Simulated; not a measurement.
Geometry (Å), basis def2-TZVPD:
```xyz
2

Na     0.00000     0.00000    -2.00394
Na     0.00000     0.00000     2.00394
```

Output of a run of the program:

```
Functional definition: CAM-B3LYP
integrals: 0.02 GiB planned
626 factors; integrals over basis functions are off by at most 5.3e-4 eV
integrals: 0.06 GiB planned
286 factors; integrals over basis functions are off by at most 3.2e-5 eV
mean field: 0.28 GiB planned
mean field evaluation 1: about -8826.5143 eV, gradient 2.7e0 eV
mean field evaluation 2: about -8826.5982 eV, gradient 1.3e0 eV
mean field evaluation 4: about -8826.6110 eV, gradient 4.0e-1 eV
mean field evaluation 8: about -8826.6158 eV, gradient 1.4e-2 eV
mean field evaluation 16: about -8826.6158 eV, gradient 6.0e-5 eV
mean field -8826.61577241 eV, -324.3721467411 hartree, gradient 6.0e-5 eV, S^2 0.750005; 0 other end points of the search recorded, 0 dependent functions left out
the calculation of the forces begins
reference -8826.61587939 eV, -324.3721506725 hartree; 11, 10 occupied and 59, 60 virtual orbitals, 626 factors
Total energy: -8826.61587939 eV, -324.3721506725 hartree
Atom 0 at    -0.000000    -0.000000    -2.003938 Å, force    -0.000000    -0.000000     0.173137 eV/Å
Atom 1 at     0.000000     0.000000     2.003938 Å, force    -0.000000    -0.000000    -0.173137 eV/Å
Dipole moment:    -0.000000     0.000000     0.000000 e Å
```

Write an input that produces this run.

This is not unique; one that fits is 
Input:
```yaml
crystal:
  periodic: [false, false, false]
  atoms:
    - {symbol: Na, position_ang: [-0.00000000, -0.00000000, -2.00393830]}
    - {symbol: Na, position_ang: [0.00000000, 0.00000000, 2.00393830]}
basis:
  gaussian:
    orbitals: def2-TZVPD
hamiltonian:
  xc: {name: CAM-B3LYP}
total_charge: 1
magnetization: {spin_polarized: true, initial_magnetization: 1}
output: {forces: true}
```
